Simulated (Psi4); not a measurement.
**TPSS/cc-pVDZ (sweep point 7) run of [CH3]− (SMILES [CH3-])**

What is the vertical ionisation energy of [CH3]− at TPSS/cc-pVDZ (sweep point 7)? Input form: a Python script.

The calculation is run with Psi4 1.11.

4 further runs of the same task are left out: 4 set aside as unsound or not needed.

### Step 1. The structure to begin with

[CH3]− has 4 atoms, charge -1, and is taken as a singlet. SMILES: `[CH3-]`. The coordinates come from a GFN2-xTB relaxation.

Bond lengths: C1–H2 1.146 Å, C1–H3 1.147 Å, C1–H4 1.146 Å. Angles: H2–C1–H3 101.8°, H2–C1–H4 101.8°, H3–C1–H4 101.8°.

### Step 2. The energy at TPSS/cc-pVDZ (sweep point 7)

The input, job.py:

```python
import psi4

psi4.set_memory(1600000000)
psi4.set_num_threads(1)
psi4.set_output_file('output.dat', False)

geom = psi4.geometry("""
-1 1
C     -0.31312762    -0.33194929     0.55903768
H      0.26862457     1.73148046     0.86925512
H     -1.48564599    -0.19365913    -1.25808517
H      1.53014904    -1.20587203    -0.17022653
units bohr
symmetry c1
""")

psi4.set_options({
    'basis': 'cc-pVDZ',
    'puream': True,
    'scf_type': 'pk',
    'dft_radial_points': 99,
    'dft_spherical_points': 590,
    'd_convergence': 1e-10,
    'e_convergence': 1e-10,
})

E = psi4.energy("tpss")
print(f'total energy {E:.8f} hartree = {E * 27.211386:.5f} eV')
```

The run is started by

```console
$ python job.py
```

output.dat:

```text
[...]
  Running in c1 symmetry.
[...]
  Nuclear repulsion =    9.200516218989943
[...]
  Multiplicity = 1
[...]
  Nalpha       = 5
  Nbeta        = 5
[...]
    Number of basis functions: 29
[...]
   @RKS iter   1:   -39.41335697076100   -2.01524e-02   2.83728e-02 DIIS/ADIIS
[...]
   @RKS iter  12:   -39.81165949029978    3.55271e-14   2.86394e-12 DIIS
[...]
    Orbital Energies [Eh]
    ---------------------
    Doubly Occupied:
       1A     -9.666138     2A     -0.287825     3A     -0.024593
       4A     -0.024497     5A      0.151768
[...]
  @RKS Final Energy:   -39.81165949029978
   => Energetics <=
    Nuclear Repulsion Energy =              9.2005162189899430
    One-Electron Energy =                 -73.7122867413087022
    Two-Electron Energy =                  31.4078396820913213
    DFT Exchange-Correlation Energy =      -6.7077286500723492
    Empirical Dispersion Energy =           0.0000000000000000
    VV10 Nonlocal Energy =                  0.0000000000000000
    Total Energy =                        -39.8116594902997818
[...]
 Multipole Moments:
 ------------------------------------------------------------------------------------
     Multipole            Electronic (a.u.)      Nuclear  (a.u.)        Total (a.u.)
 ------------------------------------------------------------------------------------
 L = 1.  Multiply by 2.5417464519 to convert [e a0] to [Debye]
 Dipole X            :         -0.3069027            0.4963071            0.1894044
 Dipole Y            :         -0.3252963            0.5261394            0.2008431
 Dipole Z            :          0.5487422           -0.8860819           -0.3373397
 Magnitude           :                                                    0.4359014
[...]
```

On the terminal:

```text
total energy -39.81165949 hartree = -1083.33043 eV
```

Run time: 13 s. Hardware: 1 thread of Intel Xeon Platinum 8375C at 2.90GHz (Ice Lake), shared host; peak memory 0.73 GiB.

### Step 3. Doublet neutral CH3 at the same level

The input, ch3.py:

```python
import psi4

psi4.set_memory('1600 MB')
psi4.set_num_threads(1)
psi4.core.set_output_file('output.dat', False)

molecule = psi4.geometry("""
0 2
C     -0.31312762    -0.33194929     0.55903768
H      0.26862457     1.73148046     0.86925512
H     -1.48564599    -0.19365913    -1.25808517
H      1.53014904    -1.20587203    -0.17022653
units bohr
symmetry c1
""")

psi4.set_options({
    'basis': 'cc-pVDZ',
    'reference': 'uks',
    'puream': True,
    'scf_type': 'pk',
    'dft_radial_points': 99,
    'dft_spherical_points': 590,
    'd_convergence': 1e-10,
    'e_convergence': 1e-10,
    'maxiter': 100,
})

e_tot, wfn = psi4.energy('tpss', molecule=molecule, return_wfn=True)
print(f'total energy {e_tot:.8f} hartree = {e_tot * 27.211386:.5f} eV')
```

The run is started by

```console
$ python ch3.py
```

output.dat:

```text
[...]
  Running in c1 symmetry.
[...]
  Nuclear repulsion =    9.200516218989943
[...]
  Multiplicity = 2
[...]
  Nalpha       = 5
  Nbeta        = 4
[...]
    Number of basis functions: 29
[...]
   @UKS iter   1:   -39.70434107014729   -3.11137e-01   1.52269e-02 ADIIS/DIIS
[...]
   @UKS iter  12:   -39.82018519834553    0.00000e+00   3.81921e-11 DIIS
[...]
   @S^2 Observed:                7.533197712E-01
[...]
    Orbital Energies [Eh]
    ---------------------
    Alpha Occupied:
       1A    -10.039638     2A     -0.630081     3A     -0.345659
       4A     -0.345560     5A     -0.251328
    Alpha Virtual:
       6A      0.057754     7A      0.106812     8A      0.106884
       9A      0.395875    10A      0.395952    11A      0.441605
      12A      0.591456    13A      0.592337    14A      0.592417
      15A      0.851159    16A      0.885506    17A      0.885634
      18A      1.192217    19A      1.409337    20A      1.515542
      21A      1.515642    22A      1.597000    23A      1.597287
      24A      1.946773    25A      1.976278    26A      1.976411
[...]
  @UKS Final Energy:   -39.82018519834553
   => Energetics <=
    Nuclear Repulsion Energy =              9.2005162189899430
    One-Electron Energy =                 -70.7011504785428713
    Two-Electron Energy =                  28.1315996264089421
    DFT Exchange-Correlation Energy =      -6.4511505652015462
    Empirical Dispersion Energy =           0.0000000000000000
    VV10 Nonlocal Energy =                  0.0000000000000000
    Total Energy =                        -39.8201851983455271
[...]
 Multipole Moments:
 ------------------------------------------------------------------------------------
     Multipole            Electronic (a.u.)      Nuclear  (a.u.)        Total (a.u.)
 ------------------------------------------------------------------------------------
 L = 1.  Multiply by 2.5417464519 to convert [e a0] to [Debye]
 Dipole X            :         -0.3787640            0.4963071            0.1175431
 Dipole Y            :         -0.4015506            0.5261394            0.1245888
 Dipole Z            :          0.6765554           -0.8860819           -0.2095265
 Magnitude           :                                                    0.2706290
[...]
```

On the terminal:

```text
total energy -39.82018520 hartree = -1083.56243 eV
```

It took 23 s on 1 thread of Intel Xeon Platinum 8375C at 2.90GHz (Ice Lake), shared host; peak memory 0.73 GiB.

### Step 4. Outcome

Level: TPSS/cc-pVDZ (sweep point 7).

| quantity | value |
| --- | --- |
| singlet [CH3]−: total energy | -39.81166 Eh |
| singlet [CH3]−: HOMO energy | 4.13 eV |
| singlet [CH3]−: LUMO energy | 8.18 eV |
| singlet [CH3]−: HOMO–LUMO gap (to an unbound level, set by the basis) | 4.05 eV |
| doublet neutral CH3: total energy | -39.82019 Eh |
| doublet neutral CH3: dipole moment | 0.69 D |
| doublet neutral CH3: HOMO energy (highest over α and β) | -6.84 eV |
| doublet neutral CH3: LUMO energy (lowest over α and β) | -3.43 eV |
| doublet neutral CH3: ⟨S²⟩ | 0.753 |
| vertical detachment energy (to the doublet neutral) | -0.232 eV |

The species is unbound against losing an electron at this level, by 0.23 eV (−22.4 kJ/mol); missing correlation or diffuse functions can give that sign where the real anion is bound. The HOMO (singlet [CH3]−) lies at positive energy, 4.13 eV, as semi-local functionals often give for anions; only total energies tell whether the electron is bound.
